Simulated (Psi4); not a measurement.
# SiH3OF (SMILES O[SiH2]F) at wB97X-V/aug-cc-pVDZ

What is the vertical singlet–triplet gap of SiH3OF at wB97X-V/aug-cc-pVDZ? 

Program for the calculation: Psi4 1.11.

4 further runs of the same task are left out: 2 that didn't finish, 2 set aside as unsound or not needed.

### 1 Starting point

The species is SiH3OF (6 atoms), meant as a singlet with charge 0. As SMILES, `O[SiH2]F`. The shape is that of a PBE0-D4/def2-TZVP optimisation. This is one conformer, not always the lowest.

Bond lengths: O1–Si2 1.630 Å, Si2–F3 1.596 Å, O1–H4 0.958 Å, Si2–H5 1.474 Å, Si2–H6 1.482 Å. Angles: O1–Si2–F3 111.0°, O1–Si2–H5 106.4°, O1–Si2–H6 111.7°, F3–Si2–H5 108.2°, F3–Si2–H6 106.0°, Si2–O1–H4 119.1°, H5–Si2–H6 113.7°.

### 2 A single-point energy at wB97X-V/aug-cc-pVDZ

calc.inp

```
memory 1600 MB

molecule m {
  O
  Si 1 R2
  F 2 R3 1 A3
  H 1 R4 2 A4 3 D4
  H 2 R5 3 A5 1 D5
  H 2 R6 5 A6 1 D6

  R2 = 1.6296
  R3 = 1.596141
  A3 = 110.95229
  R4 = 0.957974
  A4 = 119.10642
  D4 = 71.76687
  R5 = 1.474171
  A5 = 108.21269
  D5 = -116.31986
  R6 = 1.481683
  A6 = 113.7168
  D6 = -123.2902
  symmetry c1
  no_reorient
  no_com
}

set {
  puream               true
  e_convergence        1e-09
  d_convergence        1e-08
  scf_type             pk
  dft_radial_points    99
  dft_spherical_points 590
}

e_tot, wfn = energy("wb97x-v/aug-cc-pVDZ", return_wfn=True)
```

Command:

```console
$ psi4 -i calc.inp -o calc.out -n 1
```

calc.out:

```text
[...]
  Running in c1 symmetry.
[...]
  Nuclear repulsion =  119.528419464574654
[...]
  Multiplicity = 1
[...]
  Nalpha       = 17
  Nbeta        = 17
[...]
    Number of basis functions: 100
[...]
   @RKS iter   1:  -466.21351552414291   -5.32920e-01   6.58456e-03 ADIIS/DIIS
[...]
   @RKS iter  11:  -466.37239652037721   -3.52429e-12   2.57868e-09 DIIS
[...]
    Orbital Energies [Eh]
    ---------------------
    Doubly Occupied:
       1A    -66.226962     2A    -24.777139     3A    -19.255184
       4A     -5.458175     5A     -3.810896     6A     -3.808579
       7A     -3.806307     8A     -1.323096     9A     -1.159940
      10A     -0.712837    11A     -0.630911    12A     -0.573963
      13A     -0.569721    14A     -0.534877    15A     -0.492568
      16A     -0.466138    17A     -0.434115
[...]
  @RKS Final Energy:  -466.37239652037721
   => Energetics <=
    Nuclear Repulsion Energy =            119.5284194645746538
    One-Electron Energy =                -883.4474510189356806
    Two-Electron Energy =                 327.4295512944954112
    DFT Exchange-Correlation Energy =     -30.0240023263196960
    Empirical Dispersion Energy =           0.0000000000000000
    VV10 Nonlocal Energy =                  0.1410860658081090
    Total Energy =                       -466.3723965203772082
[...]
 Multipole Moments:
 ------------------------------------------------------------------------------------
     Multipole            Electronic (a.u.)      Nuclear  (a.u.)        Total (a.u.)
 ------------------------------------------------------------------------------------
 L = 1.  Multiply by 2.5417464519 to convert [e a0] to [Debye]
 Dipole X            :          0.1993818           -0.6869914           -0.4876096
 Dipole Y            :         -2.8296614            3.1610464            0.3313850
 Dipole Z            :          0.9148242           -1.1391600           -0.2243358
 Magnitude           :                                                    0.6307977
[...]
```

Run time: 1.7 min. Hardware: 1 thread of Intel Xeon Platinum 8375C at 2.90GHz (Ice Lake), shared host; peak memory 0.89 GiB.

### 3 The triplet

fh3osi_ase.py

```python
import numpy as np
from ase.calculators.psi4 import Psi4
from ase import Atoms

atoms = Atoms(['O', 'Si', 'F', 'H', 'H', 'H'], positions=[
    [-0.853500, -0.209200, -0.924100],
    [0.378300, -0.009300, 0.123900],
    [0.180800, -0.922800, 1.417800],
    [-1.714200, 0.150200, -0.705600],
    [1.595600, -0.458500, -0.575800],
    [0.455100, 1.385600, 0.617600],
])
calc = Psi4(atoms=atoms, method='wb97x-v', basis='aug-cc-pVDZ', memory='1600MB', num_threads=1, charge=0, multiplicity=3, label='fh3osi', reference='uks')
calc.psi4.set_options({'puream': True, 'e_convergence': 1e-09, 'd_convergence': 1e-08, 'scf_type': 'pk', 'dft_radial_points': 99, 'dft_spherical_points': 590, 'maxiter': 200})
atoms.calc = calc

print(f'energy: {atoms.get_potential_energy():.6f} eV')
```

Command:

```console
$ python fh3osi_ase.py
```

fh3osi.dat:

```text
[...]
  Running in c1 symmetry.
[...]
  Nuclear repulsion =  119.528429804854525
[...]
  Multiplicity = 3
[...]
  Nalpha       = 18
  Nbeta        = 16
[...]
    Number of basis functions: 100
[...]
   @UKS iter   1:  -465.86437192774520   -1.83776e-01   6.97440e-03 ADIIS/DIIS
[...]
   @UKS iter  32:  -466.07726614172441   -2.19416e-11   9.50047e-09 DIIS
[...]
   @S^2 Observed:                2.010403770E+00
[...]
    Orbital Energies [Eh]
    ---------------------
    Alpha Occupied:
       1A    -66.290248     2A    -24.821108     3A    -19.409873
       4A     -5.523158     5A     -3.876270     6A     -3.873515
       7A     -3.870954     8A     -1.366862     9A     -1.302270
      10A     -0.809203    11A     -0.713319    12A     -0.667447
      13A     -0.638886    14A     -0.606580    15A     -0.594938
      16A     -0.571804    17A     -0.513878    18A     -0.160354
    Alpha Virtual:
      19A      0.025726    20A      0.029288    21A      0.043196
      22A      0.057043    23A      0.074289    24A      0.090066
      25A      0.099626    26A      0.113593    27A      0.144816
[...]
  @UKS Final Energy:  -466.07726614172441
   => Energetics <=
    Nuclear Repulsion Energy =            119.5284298048545253
    One-Electron Energy =                -880.7990762439817445
    Two-Electron Energy =                 324.9620971789106534
    DFT Exchange-Correlation Energy =     -29.9089866604026646
    Empirical Dispersion Energy =           0.0000000000000000
    VV10 Nonlocal Energy =                  0.1402697788947759
    Total Energy =                       -466.0772661417244080
[...]
 Multipole Moments:
 ------------------------------------------------------------------------------------
     Multipole            Electronic (a.u.)      Nuclear  (a.u.)        Total (a.u.)
 ------------------------------------------------------------------------------------
 L = 1.  Multiply by 2.5417464519 to convert [e a0] to [Debye]
 Dipole X            :          1.4723505            0.1287650            1.6011155
 Dipole Y            :         -2.3524378            2.4552553            0.1028175
 Dipole Z            :          2.3002586           -2.3910241           -0.0907655
 Magnitude           :                                                    1.6069787
[...]
```

Standard output:

```text
Memory set to   1.490 GiB by Python driver.
  Threads set to 1 by Python driver.

  Memory set to   1.490 GiB by Python driver.
  Threads set to 1 by Python driver.
energy: -12682.608406 eV
```

Wall time 4.7 min (1 thread of Intel Xeon Platinum 8375C at 2.90GHz (Ice Lake), shared host); peak memory 0.94 GiB.

### 4 Summary of results

Level: wB97X-V/aug-cc-pVDZ.

| quantity | value |
| --- | --- |
| singlet: total energy | -466.37240 Eh |
| singlet: dipole moment | 1.60 D |
| singlet: HOMO energy | -11.81 eV |
| singlet: LUMO energy | 0.86 eV |
| singlet: HOMO–LUMO gap | 12.67 eV |
| triplet: total energy | -466.07727 Eh |
| triplet: dipole moment | 4.08 D |
| triplet: HOMO energy (highest over α and β) | -4.36 eV |
| triplet: ⟨S²⟩ | 2.010 |
| vertical energy of the triplet above the singlet | 8.031 eV |

What this shows: At this shape the triplet lies 8.03 eV (185 kcal/mol) above the singlet.
